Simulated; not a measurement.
Input (B3LYP-D3(BJ)/def2-TZVP):

Input:
```yaml
crystal:
  periodic: [false, false, false]
  atoms:
    - {symbol: P, position_ang: [-0.00493354, -0.00633784, 0.00211689]}
    - {symbol: H, position_ang: [0.00548315, 1.28813393, -0.46055934]}
    - {symbol: H, position_ang: [1.11206919, -0.66634188, -0.45379093]}
    - {symbol: H, position_ang: [-1.13366502, -0.64545135, -0.45376675]}
    - {symbol: H, position_ang: [-0.00454885, -0.00140949, 1.37687197]}
basis:
  gaussian:
    orbitals: def2-TZVP
hamiltonian:
  xc: b3lyp
  dispersion: d3bj
total_charge: 1
relax: {f_tol: 0.002, max_steps: 150}
```

Output:

```
Functional definition: B3LYP
integrals: 0.01 GiB planned
458 factors; their error is unknown
mean field: 0.12 GiB planned
mean field evaluation 1: about -9345.4154 eV, gradient 2.1e1 eV
mean field evaluation 2: about -9346.0439 eV, gradient 1.7e1 eV
mean field evaluation 4: about -9346.6555 eV, gradient 1.1e-1 eV
mean field evaluation 8: about -9346.6581 eV, gradient 6.1e-3 eV
mean field -9346.65813756 eV, -343.4833511628 hartree, gradient 3.7e-5 eV, S^2 0.000000; 0 other end points of the search recorded, 0 dependent functions left out
the calculation of the forces begins
reference -9346.65832134 eV, -343.4833579168 hartree; 9, 9 occupied and 52, 52 virtual orbitals, 458 factors
relax step   1: F+E_penalty+E_count = -9346.75108738 eV  Δ(F+E_penalty+E_count) = +0.000e0 eV  max|allowed force component| = 5.679e-1 eV/Å  Δτ_max = 0.0000 Å  (19 SCF iters, accepted)
these checks for a lower state are left out or cut short: starts, cluster_reference, orbital_swaps, neighbouring_geometries, increment
integrals: 0.01 GiB planned
458 factors; their error is unknown
mean field: 0.12 GiB planned
mean field evaluation 16: about -9346.6806 eV, gradient 1.0e-5 eV
mean field -9346.68063043 eV, -343.4841777608 hartree, gradient 2.3e-5 eV, S^2 0.000000; 0 other end points of the search recorded, 0 dependent functions left out
the calculation of the forces begins
reference -9346.68081475 eV, -343.4841845341 hartree; 9, 9 occupied and 52, 52 virtual orbitals, 458 factors
relax step   2: F+E_penalty+E_count = -9346.77341665 eV  Δ(F+E_penalty+E_count) = -2.233e-2 eV  max|allowed force component| = 1.959e-1 eV/Å  Δτ_max = 0.0150 Å  (23 SCF iters, accepted)
these checks for a lower state are left out or cut short: starts, cluster_reference, orbital_swaps, neighbouring_geometries, increment
integrals: 0.01 GiB planned
458 factors; their error is unknown
mean field: 0.12 GiB planned
mean field -9346.68390847 eV, -343.4842982264 hartree, gradient 2.3e-5 eV, S^2 0.000000; 0 other end points of the search recorded, 0 dependent functions left out
the calculation of the forces begins
reference -9346.68409307 eV, -343.4843050101 hartree; 9, 9 occupied and 52, 52 virtual orbitals, 458 factors
relax step   3: F+E_penalty+E_count = -9346.77660311 eV  Δ(F+E_penalty+E_count) = -3.186e-3 eV  max|allowed force component| = 5.074e-3 eV/Å  Δτ_max = 0.0081 Å  (24 SCF iters, accepted)
these checks for a lower state are left out or cut short: starts, cluster_reference, orbital_swaps, neighbouring_geometries, increment
integrals: 0.01 GiB planned
458 factors; their error is unknown
mean field: 0.12 GiB planned
mean field -9346.68391311 eV, -343.4842983970 hartree, gradient 6.7e-6 eV, S^2 0.000000; 0 other end points of the search recorded, 0 dependent functions left out
the calculation of the forces begins
reference -9346.68409771 eV, -343.4843051810 hartree; 9, 9 occupied and 52, 52 virtual orbitals, 458 factors
relax step   4: F+E_penalty+E_count = -9346.77660528 eV  Δ(F+E_penalty+E_count) = -2.164e-6 eV  max|allowed force component| = 2.498e-5 eV/Å  Δτ_max = 0.0002 Å  (15 SCF iters, accepted)
integrals: 0.01 GiB planned
458 factors; their error is unknown
mean field: 0.12 GiB planned
mean field evaluation 32: about -9346.6839 eV, gradient 1.7e-5 eV
mean field -9346.68391311 eV, -343.4842983969 hartree, gradient 1.7e-5 eV, S^2 0.000000; 1 other end points of the search recorded, 0 dependent functions left out
the calculation of the forces begins
reference -9346.68409771 eV, -343.4843051810 hartree; 9, 9 occupied and 52, 52 virtual orbitals, 458 factors
Total energy: -9346.77678988 eV, -343.4877115553 hartree
Atom 0 at    -0.005119    -0.006281     0.002174 Å, force     0.000011    -0.000007    -0.000005 eV/Å
Atom 1 at     0.006415     1.309991    -0.468424 Å, force     0.000001     0.000024    -0.000008 eV/Å
Atom 2 at     1.130291    -0.676960    -0.461725 Å, force     0.000010    -0.000006    -0.000005 eV/Å
Atom 3 at    -1.152407    -0.656782    -0.461235 Å, force    -0.000021    -0.000012    -0.000007 eV/Å
Atom 4 at    -0.004775    -0.001374     1.400081 Å, force    -0.000001     0.000001     0.000025 eV/Å
Dipole moment:     0.000000    -0.000000    -0.000000 e Å
```
